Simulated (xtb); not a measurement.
C$_{3}$H$_{3}$, charge -1, singlet, at a GFN2-xTB geometry of the parent state (a state made from the parent by changing its charge); GFN2-xTB (xtb).

Input for xtb:
```
$ xtb mol.xyz --gfn 2 --chrg -1 --uhf 0 --json

# file mol.xyz
6

C      0.00175930    -0.00079138     0.33446282
C      0.00804284    -0.00361788     1.52903105
C     -0.00590540     0.00265640    -1.12268107
H      0.03996787     1.03022063    -1.47944750
H      0.85747672    -0.55120368    -1.48748952
H     -0.92082503    -0.46849982    -1.47793980
```

What the program printed (banner, timings and long lists left out):

```
   ID    Z sym.   atoms
    1    6 C      1-3
    2    1 H      4-6

           -------------------------------------------------
          |                Calculation Setup                |
           -------------------------------------------------

           -------------------------------------------------
          |                 G F N 2 - x T B                 |
           -------------------------------------------------

          ...................................................
          :                      SETUP                      :
          :.................................................:
          :  # basis functions                  15          :
          :  # atomic orbitals                  15          :
          :  # shells                            9          :
          :  # electrons                        16          :
          :  max. iterations                   250          :
          :  Hamiltonian                  GFN2-xTB          :
          :  restarted?                      false          :
          :  GBSA solvation                  false          :
          :  PC potential                    false          :
          :  electronic temp.          300.0000000     K    :
          :  accuracy                    1.0000000          :
          :  -> integral cutoff          0.2500000E+02      :
          :  -> integral neglect         0.1000000E-07      :
          :  -> SCF convergence          0.1000000E-05 Eh   :
          :  -> wf. convergence          0.1000000E-03 e    :
          :  Broyden damping             0.4000000          :
          :  net charge                         -1          :
          :  unpaired electrons                  0          :
          ...................................................

 iter      E             dE          RMSdq      gap      omega  full diag
   1     -8.0725297 -0.807253E+01  0.781E+00    6.36       0.0  T
   2     -8.0987201 -0.261903E-01  0.591E+00    5.81       1.0  T
   3     -8.1351754 -0.364553E-01  0.322E+00    6.50       1.0  T
   4     -8.1526797 -0.175043E-01  0.832E-01    6.41       1.0  T
   5     -8.1538097 -0.113003E-02  0.184E-01    6.50       1.0  T
   6     -8.1537005  0.109199E-03  0.163E-01    6.51       1.0  T
   7     -8.1537884 -0.878244E-04  0.710E-02    6.54       1.0  T
   8     -8.1538164 -0.280007E-04  0.163E-02    6.53       2.5  T
   9     -8.1538175 -0.116643E-05  0.521E-03    6.53       7.8  T
  10     -8.1538177 -0.143806E-06  0.675E-04    6.53      60.4  T
  11     -8.1538177 -0.229383E-08  0.123E-04    6.53     331.7  T

   *** convergence criteria satisfied after 11 iterations ***

         :::::::::::::::::::::::::::::::::::::::::::::::::::::
         ::                     SUMMARY                     ::
         :::::::::::::::::::::::::::::::::::::::::::::::::::::
         :: total energy              -7.965669849818 Eh    ::
         :: gradient norm              0.083026809499 Eh/a0 ::
         :: HOMO-LUMO gap              6.533228876218 eV    ::
         ::.................................................::
         :: SCC energy                -8.153817577733 Eh    ::
         :: -> isotropic ES            0.160240075207 Eh    ::
         :: -> anisotropic ES          0.007352143555 Eh    ::
         :: -> anisotropic XC          0.004995717794 Eh    ::
         :: -> dispersion             -0.002774550978 Eh    ::
         :: repulsion energy           0.188147727915 Eh    ::
         :: add. restraining           0.000000000000 Eh    ::
         :: total charge              -1.000000000000 e     ::
         :::::::::::::::::::::::::::::::::::::::::::::::::::::

           -------------------------------------------------
          |                Property Printout                |
           -------------------------------------------------

    * Orbital Energies and Occupations

         #    Occupation            Energy/Eh            Energy/eV
      -------------------------------------------------------------
         1        2.0000           -0.3736433             -10.1674
         2        2.0000           -0.2801186              -7.6224
         3        2.0000           -0.2701942              -7.3524
         4        2.0000           -0.2701942              -7.3524
         5        2.0000           -0.2252514              -6.1294
         6        2.0000           -0.0590662              -1.6073
         7        2.0000           -0.0590662              -1.6073
         8        2.0000           -0.0391164              -1.0644 (HOMO)
         9                          0.2009754               5.4688 (LUMO)
        10                          0.2009754               5.4688
        11                          0.3673929               9.9973
        12                          0.4484464              12.2028
        13                          0.4484464              12.2028
        14                          0.4669002              12.7050
        15                          1.5741520              42.8349
      -------------------------------------------------------------
                  HL-Gap            0.2400917 Eh            6.5332 eV
             Fermi-level            0.0809295 Eh            2.2022 eV

     #   Z          covCN         q      C6AA      α(0)
     1   6 C        1.960    -0.225    37.704     9.916
     2   6 C        0.981    -0.525    57.226    12.706
     3   6 C        3.753    -0.039    21.332     6.586
     4   1 H        0.925    -0.070     4.626     3.363
     5   1 H        0.925    -0.070     4.626     3.363
     6   1 H        0.925    -0.070     4.626     3.363

 Mol. C6AA /au·bohr⁶  :        612.360983
 Mol. C8AA /au·bohr⁸  :      14597.586422
 Mol. α(0) /au        :         39.298189

Wiberg/Mayer (AO) data.
largest (>0.10) Wiberg bond orders for each atom

 ---------------------------------------------------------------------------
     #   Z sym  total        # sym  WBO       # sym  WBO       # sym  WBO
 ---------------------------------------------------------------------------
     1   6 C    3.868 --     2 C    2.906     3 C    0.960
     2   6 C    3.012 --     1 C    2.906
     3   6 C    3.928 --     6 H    0.974     5 H    0.974     4 H    0.974
                             1 C    0.960
     4   1 H    0.995 --     3 C    0.974
     5   1 H    0.995 --     3 C    0.974
     6   1 H    0.995 --     3 C    0.974
 ---------------------------------------------------------------------------

Topologies differ in total number of bonds
Writing topology from bond orders to xtbtopo.mol

molecular dipole:
                 x           y           z       tot (Debye)
 q only:       -0.005       0.002      -0.986
   full:       -0.010       0.005      -1.934       4.917
molecular quadrupole (traceless):
                xx          xy          yy          xz          yz          zz
 q only:        2.953       0.000       2.954      -0.047       0.021      -5.907
  q+dip:        3.254       0.000       3.255      -0.051       0.023      -6.509
   full:        4.083       0.000       4.084      -0.064       0.029      -8.167

           -------------------------------------------------
          | TOTAL ENERGY               -7.965669849818 Eh   |
          | GRADIENT NORM               0.083026809499 Eh/α |
          | HOMO-LUMO GAP               6.533228876218 eV   |
           -------------------------------------------------

normal termination of xtb
```
